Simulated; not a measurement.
Computed with an electronic-structure code on PBE0-D4/def2-TZVP structures; ΔE is electronic, products minus reactants. CCSD(T)/CBS is the MP2 limit (def2-TZVPP, def2-QZVPP) plus CCSD(T) − MP2 in def2-TZVPP, frozen cores. This one scheme is used for every species. DFT in def2-TZVPP. B3LYP here is the variant with VWN-RPA as its local correlation; programs differ in this. Each species was taken in one conformer, which may not be the lowest.

Consider the hydrogenolysis of a C–C bond: `C=CCCO` + H₂ → `CCO` + `C=C`.

`C=CCCO`:

Z-matrix (Å, degrees):
```
C
C 1 1.498
C 1 1.516 2 114.9
H 1 1.098 2 108.8 3 -123.0
H 1 1.096 2 108.9 3 122.3
C 2 1.328 1 126.5 3 14.1
H 2 1.088 1 115.3 3 -166.1
O 3 1.410 1 112.7 2 65.4
H 3 1.092 1 109.6 2 -176.7
H 3 1.100 1 110.1 2 -59.3
H 6 1.083 2 121.0 1 179.4
H 6 1.086 2 122.6 1 0.5
H 8 0.962 3 107.6 1 -50.2
```

H₂:

Z-matrix (Å, degrees):
```
H
H 1 0.746
```

`CCO`:

Z-matrix (Å, degrees):
```
C
C 1 1.513
H 1 1.092 2 110.6
H 1 1.093 2 110.8 3 120.4
H 1 1.095 2 111.1 3 -120.1
O 2 1.413 1 112.9 3 56.8
H 2 1.099 1 110.2 3 -178.8
H 2 1.093 1 110.3 3 -60.9
H 6 0.961 2 108.2 1 58.8
```

`C=C`:

```xyz
6

C    -0.632   -0.013    0.194
C     0.632    0.013   -0.194
H    -0.911   -0.257    1.213
H    -1.443    0.206   -0.493
H     0.911    0.257   -1.213
H     1.443   -0.206    0.493
```

**Question.** Is it downhill or uphill in electronic energy at CCSD(T)/CBS, and by how much? (Estimate.)

**Answer.** The calculation gave: Downhill: ΔE = -0.50 eV.

**Question.** What do these levels give: PBE0-D4, ωB97X-V, PBE, B3LYP, HF/def2-TZVPP, CCSD(T)/def2-TZVPP? (Estimate.)

**Answer.** The calculation gave: PBE0-D4 -0.49, ωB97X-V -0.51, PBE -0.54, B3LYP -0.67, HF/def2-TZVPP -0.80, CCSD(T)/def2-TZVPP -0.51 eV.

Largest T1 diagnostic among the species: 0.011.

In def2-TZVPP, CCSD(T) changes the Hartree–Fock value by +0.29 eV (the triples alone add +0.06 eV) and MP2 changes it by +0.35 eV. The D4 term adds +0.13 eV with B3LYP and +0.07 eV with PBE0; it sums over pairs of atoms, weighted by their polarisabilities, and B3LYP, whose exchange is more repulsive, gets the larger term.

Wall times of runs on species here (2 to 13 atoms): PBE0-D4/def2-TZVPP single point (4 runs), 0.05 to 2.8 s each on 2 to 4 threads; CCSD(T)/def2-QZVPP single point (2 runs), 0.15 to 7 s each on 2 threads, plus one NVIDIA H100 GPU for one of the runs; PBE0-D4/def2-TZVP vibrational analysis (3 runs), 0.15 to 63 s each on 2 threads; MP2/def2-QZVPP single point (2 runs), 15 to 35 s each on 2 to 4 threads. They ran on AMD EPYC 7R13 or Arm Neoverse V1 (where recorded). Some hosts and some GPUs were shared with other jobs. The program was a development build.
